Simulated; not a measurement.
# Two structures, one formula

Two relaxed structures of C3H6N (charge +1), singlet (PBE0-D4/def2-TZVP; forces vanish, vibrations not checked).

A:

```json
{"atom": "C1", "x (Å)": "-1.4232", "y (Å)": "0.8970", "z (Å)": "-1.4699"}
{"atom": "C2", "x (Å)": "-0.4626", "y (Å)": "0.5962", "z (Å)": "-0.8341"}
{"atom": "N3", "x (Å)": "0.6460", "y (Å)": "0.2248", "z (Å)": "-0.0719"}
{"atom": "C4", "x (Å)": "0.3272", "y (Å)": "-0.7820", "z (Å)": "1.0113"}
{"atom": "H5", "x (Å)": "-2.2806", "y (Å)": "1.1730", "z (Å)": "-2.0461"}
{"atom": "H6", "x (Å)": "1.0597", "y (Å)": "1.0612", "z (Å)": "0.3580"}
{"atom": "H7", "x (Å)": "1.3694", "y (Å)": "-0.1637", "z (Å)": "-0.6894"}
{"atom": "H8", "x (Å)": "-0.0745", "y (Å)": "-1.6692", "z (Å)": "0.5287"}
{"atom": "H9", "x (Å)": "-0.4120", "y (Å)": "-0.3341", "z (Å)": "1.6703"}
{"atom": "H10", "x (Å)": "1.2507", "y (Å)": "-1.0033", "z (Å)": "1.5431"}
```

B:

C1  (-1.234, 0.899, -1.247)
C2  (-0.439, 0.383, -0.350)
N3  (0.946, 0.550, 0.084)
C4  (0.003, -0.449, 0.726)
H5  (-2.255, 0.546, -1.323)
H6  (1.199, 1.374, 0.623)
H7  (1.694, 0.186, -0.500)
H8  (-0.899, 1.677, -1.922)
H9  (-0.259, -0.203, 1.750)
H10  (0.275, -1.484, 0.540)
(Å)

Program: an electronic-structure code. Basis: def2-TZVPP. Cores are frozen in the correlated methods. B3LYP uses VWN-RPA correlation.

(1) Which structure is lower at CCSD(T), and by how much? (To be estimated.)

T1 diagnostic: at most 0.011.

## Answers

(1) By the calculation: B, by 56.3 kJ/mol (electronic energy, against the other). By their contacts, A is C₃H₆N ([CH][C][NH2][CH3]), total charge +1 and B is C₃H₆N ([CH2][C]1[CH2][NH2]1), total charge +1.

All methods give the same order:

```csv
method,E(B) − E(A) (kJ/mol)
PBE-D4,-83.7
r2SCAN-D4,-82.1
PBE0-D4,-85.1
B3LYP-D4,-66.5
wB97M-V,-70.2
HF,-57.7
MP2,-49.6
CCSD,-56.5
CCSD(T),-56.3
```

Labels in which every atom is bracketed show which atoms are joined, not bond orders.

For scale, one of the runs: CCSD(T)/def2-TZVPP, 208 basis functions, launched by `dft run in.yaml --threads 2 --pin off --events-out ev --progress --plain --max-ram 4352MiB`. The run took 75 s on 2 CPU threads of an Arm Neoverse V2 (shared host), with 2.9 GiB of host memory at its peak.
